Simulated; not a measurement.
`[SiH3]CS` + propene → `C=C(C)CS` + SiH₄  (formal exchange of groups at a C–Si bond)

Isolated molecules relaxed with PBE0-D4/def2-TZVP; ΔE leaves out vibrations. CCSD(T)/CBS adds triple-zeta CCSD(T) − MP2 to the extrapolated MP2 energy (def2 sets, frozen cores). This one scheme is used for every species. DFT in def2-TZVPP. Each species was taken in one conformer, which may not be the lowest.

Problem. Is it downhill or uphill in electronic energy at CCSD(T)/CBS, and by how much? (An estimate is asked.)

Solution. The program gave: Uphill: ΔE = +0.16 eV.

Problem. What do these levels give: ωB97X-V, B2PLYP, PBE, HF/def2-TZVPP, MP2/CBS(def2), CCSD/CBS(def2)? (Estimate.)

Solution. The calculation gave: ωB97X-V 0.14, B2PLYP 0.17, PBE 0.18, HF/def2-TZVPP 0.19, MP2/CBS(def2) 0.14, CCSD/CBS(def2) 0.18 eV.

Largest T1 diagnostic among the species: 0.011.

The D4 term adds −0.05 eV with B3LYP and −0.03 eV with PBE0; it sums over pairs of atoms, weighted by their polarisabilities, and B3LYP, whose exchange is more repulsive, gets the larger term. In def2-TZVPP, CCSD(T) changes the Hartree–Fock value by −0.06 eV (the triples alone add −0.02 eV) and MP2 changes it by −0.09 eV.

B3LYP here is the variant with VWN-RPA as its local correlation; programs differ in this.

Wall times of runs on species here (5 to 13 atoms): PBE0-D4/def2-TZVPP single point (4 runs), 0.45 to 3.3 s each on 2 to 4 threads; PBE0-D4/def2-TZVP vibrational analysis (3 runs), 9 to 99 s each on 2 threads. They ran on Arm Neoverse V1 or Arm Neoverse V2 (where recorded). Some hosts were shared with other jobs. The program was a development build.
